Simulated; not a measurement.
# Molecular dynamics of F₂H₂Si

input.yaml

```yaml
crystal:
  periodic: [false, false, false]
  atoms:
    - { symbol: Si, position_ang: [-0.012087, -0.021477, 0.017804] }
    - { symbol: H, position_ang: [0.021735, 0.037427, 1.509479] }
    - { symbol: F, position_ang: [1.518111, -0.003032, -0.534272] }
    - { symbol: F, position_ang: [-0.761113, 1.312869, -0.534566] }
    - { symbol: H, position_ang: [-0.703848, -1.219788, -0.543646] }
basis:
  gaussian: { orbitals: def2-SVP }
hamiltonian:
  xc: pbe
md:
  timestep: 2.5
  n_steps: 40
  ensemble: nvt_nose_hoover
  temperature: 400.0
  initial_velocities: maxwell_boltzmann
  seed: 367419
  nose_hoover: { tau: 100.0, chain_length: 5 }
```

Launched with:

```bash
$ dft run input.yaml --threads 1 --pin off --max-ram 2048MiB --backend cpu --events-out ev --progress --plain --runs-dir out
```

It starts from a relaxed structure.

Output, in part (one step line in 2, the closing report, with atoms numbered from 0):

```
md step     0: t =     0.00 fs  T =   400.0 K  F+E_penalty+E_count = -13330.61953269 eV  E_kin = 0.155112 eV  conserved = -13330.46442069 eV  (24 SCF iters)
md step     2: t =     5.00 fs  T =   226.6 K  F+E_penalty+E_count = -13330.54667969 eV  E_kin = 0.087890 eV  conserved = -13330.45882161 eV  (26 SCF iters)
md step     4: t =    10.00 fs  T =    36.1 K  F+E_penalty+E_count = -13330.46754692 eV  E_kin = 0.013992 eV  conserved = -13330.45369083 eV  (26 SCF iters)
md step     6: t =    15.00 fs  T =   172.6 K  F+E_penalty+E_count = -13330.52713891 eV  E_kin = 0.066916 eV  conserved = -13330.46061578 eV  (26 SCF iters)
md step     8: t =    20.00 fs  T =   311.6 K  F+E_penalty+E_count = -13330.58210907 eV  E_kin = 0.120839 eV  conserved = -13330.46253679 eV  (26 SCF iters)
md step    10: t =    25.00 fs  T =   216.0 K  F+E_penalty+E_count = -13330.53707776 eV  E_kin = 0.083757 eV  conserved = -13330.45578116 eV  (25 SCF iters)
md step    12: t =    30.00 fs  T =   148.9 K  F+E_penalty+E_count = -13330.51268538 eV  E_kin = 0.057748 eV  conserved = -13330.45839290 eV  (26 SCF iters)
md step    14: t =    35.00 fs  T =   176.9 K  F+E_penalty+E_count = -13330.52602552 eV  E_kin = 0.068593 eV  conserved = -13330.46179081 eV  (26 SCF iters)
md step    16: t =    40.00 fs  T =   183.8 K  F+E_penalty+E_count = -13330.52177919 eV  E_kin = 0.071293 eV  conserved = -13330.45620796 eV  (26 SCF iters)
md step    18: t =    45.00 fs  T =   220.6 K  F+E_penalty+E_count = -13330.53420990 eV  E_kin = 0.085554 eV  conserved = -13330.45635616 eV  (23 SCF iters)
md step    20: t =    50.00 fs  T =   286.6 K  F+E_penalty+E_count = -13330.56320730 eV  E_kin = 0.111145 eV  conserved = -13330.46220755 eV  (25 SCF iters)
md step    22: t =    55.00 fs  T =   229.1 K  F+E_penalty+E_count = -13330.53340326 eV  E_kin = 0.088833 eV  conserved = -13330.45736779 eV  (25 SCF iters)
md step    24: t =    60.00 fs  T =   149.8 K  F+E_penalty+E_count = -13330.49648298 eV  E_kin = 0.058104 eV  conserved = -13330.45367858 eV  (25 SCF iters)
md step    26: t =    65.00 fs  T =   212.0 K  F+E_penalty+E_count = -13330.52492475 eV  E_kin = 0.082194 eV  conserved = -13330.46034200 eV  (25 SCF iters)
md step    28: t =    70.00 fs  T =   277.7 K  F+E_penalty+E_count = -13330.54526188 eV  E_kin = 0.107679 eV  conserved = -13330.45846143 eV  (26 SCF iters)
md step    30: t =    75.00 fs  T =   284.5 K  F+E_penalty+E_count = -13330.53880929 eV  E_kin = 0.110312 eV  conserved = -13330.45412821 eV  (25 SCF iters)
md step    32: t =    80.00 fs  T =   220.8 K  F+E_penalty+E_count = -13330.51335113 eV  E_kin = 0.085628 eV  conserved = -13330.45777674 eV  (26 SCF iters)
md step    34: t =    85.00 fs  T =   166.2 K  F+E_penalty+E_count = -13330.49034839 eV  E_kin = 0.064454 eV  conserved = -13330.45892853 eV  (26 SCF iters)
md step    36: t =    90.00 fs  T =   165.7 K  F+E_penalty+E_count = -13330.48102275 eV  E_kin = 0.064256 eV  conserved = -13330.45293149 eV  (22 SCF iters)
md step    38: t =    95.00 fs  T =   279.8 K  F+E_penalty+E_count = -13330.52283751 eV  E_kin = 0.108491 eV  conserved = -13330.45558892 eV  (26 SCF iters)
md step    40: t =   100.00 fs  T =   411.0 K  F+E_penalty+E_count = -13330.57308100 eV  E_kin = 0.159394 eV  conserved = -13330.46219115 eV  (22 SCF iters)
Total energy: -13330.57310591 eV, -489.8895258552 hartree
Atom 0 at    -0.022177    -0.035602     0.034310 Å, force     0.282878     0.347100    -0.836489 eV/Å
Atom 1 at    -0.042683     0.082645     1.527044 Å, force     0.048776    -0.238300    -0.091707 eV/Å
Atom 2 at     1.511872     0.014433    -0.545450 Å, force    -0.240711    -0.072825     0.399048 eV/Å
Atom 3 at    -0.738942     1.313159    -0.542194 Å, force    -0.070348    -0.085648     0.123569 eV/Å
Atom 4 at    -0.658586    -1.206095    -0.666650 Å, force    -0.020595     0.049673     0.405579 eV/Å
Dipole moment:    -0.142098    -0.253124     0.237764 e Å
```

All steps were run. The conserved energy stayed within 2.3 meV per atom of its start (net change 0.45 meV per atom), so the integration is sound. The mean temperature of the second half is 40 % below the set value. A step of 2.5 fs is long for free X–H stretches (periods near 10 fs) and can bias their spread and the temperature. A run of 0.1 ps of so small a system gives no equilibrium averages.

The same pairs are bonded in the first frame and the last. Pairs count as bonded within 1.25 times the sum of covalent radii (0.12 Å more for H–H).

Last frame:

```xyz
5
Properties=species:S:1:pos:R:3
Si -0.022 -0.036 0.034
H -0.043 0.083 1.527
F 1.512 0.014 -0.545
F -0.739 1.313 -0.542
H -0.659 -1.206 -0.667
```

Time of the run: 36 s on 1 thread of Arm Neoverse V2, on a shared host, peak memory 0.09 GiB.
